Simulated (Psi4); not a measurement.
# A workflow on SiPH3Cl (SMILES [PH][SiH2]Cl), part 2 of 2

Psi4 1.11.

### Step 3. The harmonic vibrations at USVWN-RPA/STO-3G (density fitting) (run 2)

Contents of input.in:

```
memory 1600 mb

molecule {
  0 2
  P     -2.47753299    -2.27226338    -0.32196209
  Si     0.85308095     0.04346559     0.55600467
  Cl    -0.03146205     3.92653719     0.74529098
  H     -2.99973991    -0.75997793    -2.48730477
  H      2.82449238    -0.14500435    -1.35577456
  H      1.95057531    -0.58993092     2.99029695
  units bohr
  symmetry c1
}

set globals {
  reference uks
  t 600.0
  rotational_symmetry_number 1
}

e, wfn = frequency("svwn/STO-3G", return_wfn=True)
print_variables()
```

Run with:

```sh
psi4 -n 1 input.in input.out
```

input.out, shortened:

```text
[...]
  Running in c1 symmetry.
[...]
  Nuclear repulsion =  181.286903778116198
[...]
  Multiplicity = 2
[...]
  Nalpha       = 25
  Nbeta        = 24
[...]
    Number of basis functions: 30
[...]
   @DF-UKS iter   1: -1077.51391107362679   -1.07518e+00   8.67081e-03 ADIIS/DIIS
[...]
  -Total Gradient:
     Atom            X                  Y                   Z
    ------   -----------------  -----------------  -----------------
       1        0.000021362365    -0.000008425085     0.000049366536
       2       -0.000017866135     0.000019412947    -0.000023512015
       3       -0.000054922398     0.000035455559     0.000059741416
       4       -0.000029577258    -0.000007931384     0.000058985635
       5       -0.000017909768     0.000112960710     0.000028852503
       6       -0.000011619605     0.000012449674     0.000012762663
[...]
   @DF-UKS iter  10: -1077.57693953358398   -4.09273e-12   8.39134e-09 DIIS
[...]
   @S^2 Observed:                7.512445441E-01
[...]
  @DF-UKS Final Energy: -1077.57693953358398
   => Energetics <=
    Nuclear Repulsion Energy =            181.2869037781161978
    One-Electron Energy =               -1861.4500918108478800
    Two-Electron Energy =                 673.1587956856678829
    DFT Exchange-Correlation Energy =     -70.5725471865199694
    Empirical Dispersion Energy =           0.0000000000000000
    VV10 Nonlocal Energy =                  0.0000000000000000
    Total Energy =                      -1077.5769395335839818
[...]
  ==> Harmonic Vibrational Analysis <==
[...]
  Freq [cm^-1]                 137.1144            162.7456            493.5764
[...]
  Freq [cm^-1]                 517.2622            604.2358            763.2033
[...]
  Freq [cm^-1]                 856.9503            954.6562           1053.9332
[...]
  Freq [cm^-1]                2588.3736           2643.8334           2696.9940
[...]
  Total E_0, Enthalpy at 0 [K]                                                        -1077.54624606 [Eh]
[...]
  Total H, Enthalpy at  600.00 [K]                                                    -1077.53048136 [Eh]
[...]
  Total G, Gibbs energy at  600.00 [K]                                                -1077.61546322 [Eh]
[...]
```

Standard output:

```text
Warning: used thermodynamics relations inappropriate for low-frequency modes: ['137.1144' '162.7456' '493.5764' '517.2622' '604.2358']
```

Run time: 15 s. Hardware: 1 thread of AMD EPYC 9R45 (Zen 5), shared host; peak memory 0.27 GiB.

### Step 4. Results

What follows sums up all 2 parts.

| quantity | value |
| --- | --- |
| run 1, USVWN-RPA/STO-3G: total energy at the end | -1077.57694 Eh |
| run 1, USVWN-RPA/STO-3G: dipole moment | 2.75 D |
| run 1, USVWN-RPA/STO-3G: HOMO energy (highest over α and β) | -3.39 eV |
| run 1, USVWN-RPA/STO-3G: LUMO energy (lowest over α and β) | -1.90 eV |
| run 1, USVWN-RPA/STO-3G: ⟨S²⟩ | 0.751 |
| run 2, USVWN-RPA/STO-3G: lowest harmonic wavenumber | 137 cm⁻¹ |
| run 2, USVWN-RPA/STO-3G: highest harmonic wavenumber | 2697 cm⁻¹ |
| run 2, USVWN-RPA/STO-3G: zero-point energy | 80.6 kJ/mol |
| run 2, USVWN-RPA/STO-3G: ideal-gas entropy at 600 K (symmetry number 1 as used) | 88.9 cal/(mol K) |

The optimisation (run 1, USVWN-RPA/STO-3G) took 5 steps and changed the energy by -0.116 eV. All 12 modes (run 2, USVWN-RPA/STO-3G) are real, so the shape is a minimum at this level.
